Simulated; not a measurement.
Input file:

```yaml
crystal:
  periodic: [false, false, false]
  atoms:
    - {symbol: H, position_ang: [0.000000, 0.000000, -0.906333]}
    - {symbol: H, position_ang: [0.000000, 0.000000, -0.088333]}
    - {symbol: F, position_ang: [0.000000, 0.000000, 0.994667]}
basis:
  gaussian: {orbitals: STO-3G, point_charges: [{charge: -1.00, position_ang: [3.005, 0.819, 0.550]}]}
magnetization: {spin_polarized: false, initial_magnetization: 1}
correlation: {method: sc_nevpt2, electrons: valence, active_space: {window: {electrons: 3, orbitals: 3}, states: [{multiplicity: 2, weights: [0]}]}}
accuracy: high
scf: {omitted_lower_state_checks: [cluster_reference]}
```

```sh
$ dft run in.yaml --threads 1 --pin off --events-out ev --progress --plain --max-ram 2393MiB
```

One thing in this input was set wrong on purpose, beside settings that are merely unusual. What is the gravest fault, and what does the program do?

Impossible set of states or weights. How the run ends: refused.
```
Error: set 0 asks for 1 states and needs as many positive weights; it has [0.0]
```

The run behind this (3 atoms in its input) lasted 0.03 s of wall time on one thread of Intel Xeon 6975P-C. The host was shared, and the program was a development build.
